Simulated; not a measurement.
System: fluorine atom, F (charge 0, doublet).

Wanted: ionisation energy (to the triplet state of charge +1; each state is the SCF solution reached for its spin), in eV. Cores are frozen in the correlated levels unless marked. UHF or UKS for open shells. Spin-orbit coupling is left out. No relativistic terms. CBS marks a two-point X^-3 extrapolation of the correlation energy; Hartree-Fock from the larger set.

| level | program | ionisation energy (eV) |
|---|---|---|
| BHLYP/def2-TZVPD | unnamed code | [?] |
| wB97X-V/def2-TZVPD | unnamed code | 17.53 |
| SCS-MP2/aug-cc-pVDZ | unnamed code | 17.12 |
| SCS-MP2/def2-SVPD | unnamed code | 17.18 |
| CCSD/def2-QZVPPD | unnamed code | 17.25 |
| CCSD(T)/CBS(aug-cc-pVTZ,aug-cc-pVQZ) | unnamed code | [?] |

Question: Fill in the missing entries.

Answer: 
- BHLYP/def2-TZVPD, ionisation energy (eV): 17.31
- CCSD(T)/CBS(aug-cc-pVTZ,aug-cc-pVQZ), ionisation energy (eV): 17.42

The program is a code for electronic structure.
